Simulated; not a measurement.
A nudged elastic band was laid between two geometries of AlH3NO (6 atoms, charge 0, multiplicity 2).

These are results of an electronic-structure code, UKS B3LYP-D4/def2-TZVP, not measurements.

| Property | Result |
| --- | --- |
| movable images | 9 |
| climbing image | yes |
| spring | 5.0 eV/Å² |
| optimiser | quadratic models (default) |
| start path | through a guess of the saddle point |
| force threshold | 0.05 eV/Å |
| iteration limit | 60 |
| end points | relaxed |

Image 0:

```xyz
6
Properties=species:S:1:pos:R:3
N -0.920 0.239 -0.772
Al 0.640 0.570 0.006
O 1.172 -0.596 1.138
H -1.484 -0.577 -0.583
H -1.362 0.829 -1.458
H 1.995 -0.529 1.624
```

Image 10:

```xyz
6
Properties=species:S:1:pos:R:3
N -0.992 0.083 -0.714
Al 0.041 -0.714 0.489
O 1.493 0.103 0.878
H -1.875 -0.266 -1.047
H -0.760 0.960 -1.158
H 2.135 -0.229 1.506
```

Problem. What changes between the two ends?

Solution. No bond is made or broken. The height of N1 over the plane of its neighbours goes from 0.00 to 0.00 Å. The two ends are copies of one structure, up to a mirror image or an exchange of like atoms.

Problem. What energy profile does the band end with?

Solution. The forces met the threshold. The highest image is number 4 of 0 to 10, 23.2 kJ/mol above the ends, which have the same energy within 2 meV. A vibrational analysis at the climbing image gives one clearly imaginary mode, 308i cm⁻¹: a first-order saddle point.

```csv
image,path coordinate (Å),energy (kJ/mol),height of N1 over the plane of its neighbours (Å)
0,0.00,0.0,0.00
1,0.29,3.2,-0.03
2,0.58,11.4,-0.11
3,0.88,19.8,-0.19
4,1.17,23.2,-0.23
5,1.36,21.6,-0.21
6,1.56,17.3,-0.17
7,1.75,11.3,-0.11
8,1.95,5.5,-0.05
9,2.15,1.4,-0.01
10,2.34,0.0,0.00
```

Problem. What is the geometry of the highest image?

Solution. 
```xyz
6
Properties=species:S:1:pos:R:3
N -1.027 0.148 -0.658
Al 0.721 -0.025 -0.265
O 1.173 -0.276 1.366
H -1.514 -0.579 -1.165
H -1.404 1.042 -0.946
H 2.093 -0.374 1.622
```

Problem. What are the harmonic wavenumbers there?

Solution. 308i, 230, 343, 377, 613, 638, 694, 853, 1563, 3522, 3603, 3877 cm⁻¹.

Time of the run: 2.3 min on 2 threads of AMD EPYC 9R45 96-Core Processor (Zen 5), with other jobs on the host, peak memory 0.29 GiB.
